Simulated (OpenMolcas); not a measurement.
**A workflow on S2F2 (Thio-thionyl fluoride)**

We compute the energy (UHF/STO-3G), then the energy (CASSCF(2,2)/STO-3G), then a single-point energy (CASPT2(2,2)/STO-3G), then a single-point energy (SC-NEVPT2(2,2)/STO-3G), then a single-point energy (MRCI(2,2)/STO-3G) of S2F2 (Thio-thionyl fluoride). 

The calculation is run with OpenMolcas 26.06.

3 further runs of the same task are left out: 2 that didn't finish, 1 set aside as unsound or not needed.

## Step 1: Starting point

S2F2 has 4 atoms, charge 0, and is taken as a singlet. SMILES: `FS(F)=S`. The F1–S2 distance was set to 2.101 Å, away from the relaxed value.

Bond lengths: S2–F3 1.682 Å, S2–S4 1.873 Å. Angles: F3–S2–S4 108.4°.

## Step 2: A single-point energy at UHF/STO-3G (run 1)

Input file step1.input:

```
&GATEWAY
BasLib=$CurrDir
Coord
4
angstrom
F        1.086973       0.445366       1.488631
S       -0.514710      -0.073220       0.231030
F        0.333030      -1.428520      -0.291570
S       -0.584940       1.160090      -1.176550
Basis=STO-3G
Group=NoSym
&SEWARD
&SCF
UHF
Scramble=0.25
PrOrbitals=1 1
```

The basis set STO-3G is read from a file made from the Basis Set Exchange's data (not shown).

Launch:

```console
$ export MOLCAS_MEM=1860
$ pymolcas step1.input > step1.log
```

The log of the run:

```text
--- Start Module: gateway ---
[...]
--- Stop Module: gateway /rc=_RC_ALL_IS_WELL_ ---
--- Start Module: seward ---
[...]
      Basis functions           28
--- Stop Module: seward /rc=_RC_ALL_IS_WELL_ ---
--- Start Module: scf ---
[...]
       Convergence after  38 Iterations
[...]
::    Total SCF energy                               -982.2849566271
[...]
      Total spin, S                                     0.5947607197
[...]
      Total electronic charge=   50.000000
      Total            charge=   -0.000000
[...]
      Dipole Moment (debye):
      Origin of the operator (angstrom)=   -0.0802    0.1577   -0.0735
                   X= -5.8637E-01               Y=  2.7651E-01               Z= -2.8235E-01           Total=  7.0712E-01
      Quadrupole Moment (debye*angstrom):
[...]
--- Stop Module: scf /rc=_RC_ALL_IS_WELL_ ---
[...]
```

It took 2.1 s on 1 thread of Arm Neoverse V2, shared host; peak memory 0.37 GiB.

## Step 3: A single-point energy at CASSCF(2,2)/STO-3G (run 2)

Input file step2.inp:

```
&GATEWAY
  BASLIB
  $CurrDir
  COORD
  4
  angstrom
  F        1.086973       0.445366       1.488631
  S       -0.514710      -0.073220       0.231030
  F        0.333030      -1.428520      -0.291570
  S       -0.584940       1.160090      -1.176550
  BASIS
  STO-3G
  GROUP
  NoSym

&SEWARD

&RASSCF
  FILEORB
  $CurrDir/step1.UnaOrb
  SPIN
  1
  NACTEL
  2 0 0
  INACTIVE
  24
  RAS2
  2
  ORBLISTING
  Nothing
  ORBAPPEAR
  Compact
```

The basis set STO-3G is read from a file made from the Basis Set Exchange's data (not shown).

Launch:

```console
$ export MOLCAS_MEM=1860
$ pymolcas step2.inp > step2.log
```

The log of the run:

```text
--- Start Module: gateway ---
[...]
--- Stop Module: gateway /rc=_RC_ALL_IS_WELL_ ---
--- Start Module: seward ---
[...]
      Basis functions           28
--- Stop Module: seward /rc=_RC_ALL_IS_WELL_ ---
--- Start Module: rasscf ---
[...]
      Number of active orbitals                  2
[...]
      Spin quantum number                      0.0
[...]
      Active orbitals                            2
[...]
      Number of CSFs                             3
[...]
      Number of root(s) required                 1
[...]
      Convergence after 17 iterations
[...]
      printout of CI-coefficients larger than  0.05 for root  1
      energy=    -982.294994
      conf/sym  11     Coeff  Weight
             1  20  -0.85710 0.73462
             3  02   0.51515 0.26538
      Natural orbitals and occupation numbers for root  1
      sym 1:   1.469231   0.530769
      ************************************************************************************************************************
      *                                                    Final results                                                     *
[...]
::    RASSCF root number  1 Total energy:   -982.29499376
[...]
      Total electronic charge=   50.000000
      Total            charge=   -0.000000
[...]
      Dipole Moment (debye):
      Origin of the operator (angstrom)=   -0.0802    0.1577   -0.0735
                   X= -5.8244E-01               Y=  2.3740E-02               Z= -4.4987E-02           Total=  5.8465E-01
      Quadrupole Moment (debye*angstrom):
[...]
--- Stop Module: rasscf /rc=_RC_ALL_IS_WELL_ ---
[...]
```

Wall time 1.8 s (1 thread of Arm Neoverse V2, shared host); peak memory 0.37 GiB.

## Step 4: A single-point energy at CASPT2(2,2)/STO-3G (run 3)

Input file step3.input:

```
&gateway
baslib
$CurrDir
coord
4
angstrom
F        1.086973       0.445366       1.488631
S       -0.514710      -0.073220       0.231030
F        0.333030      -1.428520      -0.291570
S       -0.584940       1.160090      -1.176550
basis
STO-3G
group
NoSym
&seward
&rasscf
fileorb
$CurrDir/step2.RasOrb
spin
1
nactel
2 0 0
inactive
24
ras2
2
orblisting
Nothing
orbappear
Compact
&caspt2
imaginary
0.1
frozen
12
```

The basis set STO-3G is read from a file made from the Basis Set Exchange's data (not shown).

Launch:

```console
$ export MOLCAS_MEM=1860
$ pymolcas step3.input > step3.log
```

The log of the run:

```text
--- Start Module: gateway ---
[...]
--- Stop Module: gateway /rc=_RC_ALL_IS_WELL_ ---
[...]
      Basis functions           28
[...]
--- Start Module: rasscf ---
[...]
      Number of active orbitals                  2
[...]
      Spin quantum number                      0.0
[...]
      Active orbitals                            2
[...]
      Number of CSFs                             3
[...]
      Number of root(s) required                 1
[...]
      Convergence after  4 iterations
[...]
      printout of CI-coefficients larger than  0.05 for root  1
      energy=    -982.294994
      conf/sym  11     Coeff  Weight
             1  20  -0.85709 0.73461
             3  02   0.51516 0.26539
      Natural orbitals and occupation numbers for root  1
      sym 1:   1.469222   0.530778
      ************************************************************************************************************************
      *                                                    Final results                                                     *
[...]
::    RASSCF root number  1 Total energy:   -982.29499376
[...]
      Total electronic charge=   50.000000
      Total            charge=   -0.000000
[...]
      Dipole Moment (debye):
      Origin of the operator (angstrom)=   -0.0802    0.1577   -0.0735
                   X= -5.8233E-01               Y=  2.3783E-02               Z= -4.4951E-02           Total=  5.8454E-01
      Quadrupole Moment (debye*angstrom):
[...]
--- Stop Module: rasscf /rc=_RC_ALL_IS_WELL_ ---
--- Start Module: caspt2 ---
[...]
 ###    WARNING: User changed nr of frozen orbitals.                         ###
 ###############################################################################
[...]
      E2 (Variational):          -0.0691000216
      Total energy:            -982.3640937847
[...]
      Reference weight:           0.95597
[...]
::    CASPT2 Root  1     Total energy:   -982.36409378
[...]
--- Stop Module: caspt2 /rc=_RC_ALL_IS_WELL_ ---
[...]
```

Run time: 1.6 s. Hardware: 1 thread of Arm Neoverse V2, shared host; peak memory 0.37 GiB.

## Step 5: The energy at SC-NEVPT2(2,2)/STO-3G (run 4)

Input file step4.inp:

```
&GATEWAY
BasLib
$CurrDir
Coord
4
angstrom
F        1.086973       0.445366       1.488631
S       -0.514710      -0.073220       0.231030
F        0.333030      -1.428520      -0.291570
S       -0.584940       1.160090      -1.176550
Basis
STO-3G
Group
NoSym
&SEWARD
&RASSCF
FileOrb
$CurrDir/step2.RasOrb
Spin
1
Nactel
2 0 0
Inactive
24
Ras2
2
OrbListing
Nothing
OrbAppear
Compact
&CASPT2
SC-NEVPT2
Frozen
12
```

The basis set STO-3G is read from a file made from the Basis Set Exchange's data (not shown).

Launch:

```console
$ export MOLCAS_MEM=1860
$ pymolcas step4.inp > step4.log
```

The log of the run:

```text
--- Start Module: gateway ---
[...]
--- Stop Module: gateway /rc=_RC_ALL_IS_WELL_ ---
[...]
      Basis functions           28
[...]
--- Start Module: rasscf ---
[...]
      Number of active orbitals                  2
[...]
      Spin quantum number                      0.0
[...]
      Active orbitals                            2
[...]
      Number of CSFs                             3
[...]
      Number of root(s) required                 1
[...]
      Convergence after  4 iterations
[...]
      printout of CI-coefficients larger than  0.05 for root  1
      energy=    -982.294994
      conf/sym  11     Coeff  Weight
             1  20  -0.85709 0.73461
             3  02   0.51516 0.26539
      Natural orbitals and occupation numbers for root  1
      sym 1:   1.469222   0.530778
      ************************************************************************************************************************
      *                                                    Final results                                                     *
[...]
::    RASSCF root number  1 Total energy:   -982.29499376
[...]
      Total electronic charge=   50.000000
      Total            charge=   -0.000000
[...]
      Dipole Moment (debye):
      Origin of the operator (angstrom)=   -0.0802    0.1577   -0.0735
                   X= -5.8233E-01               Y=  2.3783E-02               Z= -4.4951E-02           Total=  5.8454E-01
      Quadrupole Moment (debye*angstrom):
[...]
--- Stop Module: rasscf /rc=_RC_ALL_IS_WELL_ ---
--- Start Module: caspt2 ---
[...]
 ###    WARNING: User changed nr of frozen orbitals.                         ###
 ###############################################################################
[...]
      E2 (Variational):          -0.0652549638
[...]
      E2 (Variational):          -0.0651880721
      Total energy:            -982.3601818351
[...]
      Reference weight:           0.96167
[...]
::    SC-NEVPT2 Root  1     Total energy:   -982.36018184
[...]
--- Stop Module: caspt2 /rc=_RC_ALL_IS_WELL_ ---
[...]
```

Run time: 1.6 s. Hardware: 1 thread of Arm Neoverse V2, shared host; peak memory 0.37 GiB.

## Step 6: A single-point energy at MRCI(2,2)/STO-3G (run 5)

Input file step5.input:

```
* F2S2 MRCI

&GATEWAY
 BASLIB = $CurrDir
 COORD
 4
 angstrom
 F        1.086973       0.445366       1.488631
 S       -0.514710      -0.073220       0.231030
 F        0.333030      -1.428520      -0.291570
 S       -0.584940       1.160090      -1.176550
 BASIS = STO-3G
 GROUP = NoSym

&SEWARD

&RASSCF
 FILEORB = $CurrDir/step2.RasOrb
 SPIN = 1
 NACTEL = 2 0 0
 INACTIVE = 24
 RAS2 = 2
 ORBLISTING = Nothing
 ORBAPPEAR = Compact

&MOTRA
 LUMORB
 FROZEN = 12

&GUGA
 ELECTRONS = 26
 SPIN = 1
 INACTIVE = 12
 ACTIVE = 2
 CIALL = 1

&MRCI
 SDCI
```

The basis set STO-3G is read from a file made from the Basis Set Exchange's data (not shown).

Launch:

```console
$ export MOLCAS_MEM=1860
$ pymolcas step5.input > step5.log
```

The log of the run:

```text
--- Start Module: gateway ---
[...]
--- Stop Module: gateway /rc=_RC_ALL_IS_WELL_ ---
[...]
      Basis functions           28
[...]
      Number of active orbitals                  2
[...]
      Spin quantum number                      0.0
[...]
      Active orbitals                            2
[...]
      Number of CSFs                             3
[...]
      Number of root(s) required                 1
[...]
      Convergence after  4 iterations
[...]
      printout of CI-coefficients larger than  0.05 for root  1
      energy=    -982.294994
      conf/sym  11     Coeff  Weight
             1  20  -0.85709 0.73461
             3  02   0.51516 0.26539
      Natural orbitals and occupation numbers for root  1
      sym 1:   1.469222   0.530778
      ************************************************************************************************************************
      *                                                    Final results                                                     *
[...]
::    RASSCF root number  1 Total energy:   -982.29499376
[...]
      Dipole Moment (debye):
      Origin of the operator (angstrom)=   -0.0802    0.1577   -0.0735
                   X= -5.8233E-01               Y=  2.3783E-02               Z= -4.4951E-02           Total=  5.8454E-01
      Quadrupole Moment (debye*angstrom):
[...]
      *** WARNING: Default frozen orbitals is overwritten by user input.
      *** Default values:  12
[...]
--- Start Module: guga ---
[...]
--- Stop Module: guga /rc=_RC_ALL_IS_WELL_ ---
--- Start Module: mrci ---
[...]
       (But an ACPF correction will be computed)
       USE THE DEFAULT ACPF G-VALUE GFAC=   7.6923076923076927E-002
[...]
                      CI ENERGY:  -982.38486913
[...]
                ACPF CORRECTION:    -0.00872248
[...]
      Total electronic charge=   50.000000
      Total            charge=   -0.000000
[...]
     ACPF CORRECTION:     -0.00872248
[...]
  CI State   1     Total energy:   -982.38486913     QDav:     -0.00952640     QACPF:     -0.00872248
[...]
--- Stop Module: mrci /rc=_RC_ALL_IS_WELL_ ---
[...]
```

It took 2.1 s on 1 thread of Arm Neoverse V2, shared host; peak memory 0.37 GiB.

## Step 7: Results

| quantity | value |
| --- | --- |
| run 1, UHF/STO-3G: total energy | -982.28496 Eh |
| run 1, UHF/STO-3G: dipole moment | 0.71 D |
| run 1, UHF/STO-3G: HOMO energy | -7.14 eV |
| run 1, UHF/STO-3G: LUMO energy | 5.13 eV |
| run 1, UHF/STO-3G: HOMO–LUMO gap | 12.27 eV |
| run 1, UHF/STO-3G: ⟨S²⟩ | 0.949 |
| run 2, CASSCF(2,2)/STO-3G: total energy | -982.29499 Eh |
| run 2, CASSCF(2,2)/STO-3G: dipole moment (CASSCF density) | 0.58 D |
| run 3, CASPT2(2,2)/STO-3G: total energy | -982.36409 Eh |
| run 3, CASPT2(2,2)/STO-3G: dipole moment (CASSCF density) | 0.58 D |
| run 4, SC-NEVPT2(2,2)/STO-3G: total energy | -982.36018 Eh |
| run 4, SC-NEVPT2(2,2)/STO-3G: dipole moment (CASSCF density) | 0.58 D |
| run 5, MRCI(2,2)/STO-3G: total energy | -982.38487 Eh |
| run 5, MRCI(2,2)/STO-3G: dipole moment (CASSCF density) | 0.58 D |

⟨S²⟩ (run 1, UHF/STO-3G) is 0.95 where a pure singlet has 0.00: the reference is spin-contaminated. Mulliken charges (run 1, UHF/STO-3G) run from -0.18 on F3 to +0.24 on S2. Mulliken charges (run 3, CASPT2(2,2)/STO-3G) of the CASSCF density run from -0.18 on F3 to +0.28 on S2. Mulliken charges (run 4, SC-NEVPT2(2,2)/STO-3G) of the CASSCF density run from -0.18 on F3 to +0.28 on S2. Mulliken charges (run 5, MRCI(2,2)/STO-3G) of the CASSCF density run from -0.18 on F3 to +0.28 on S2.
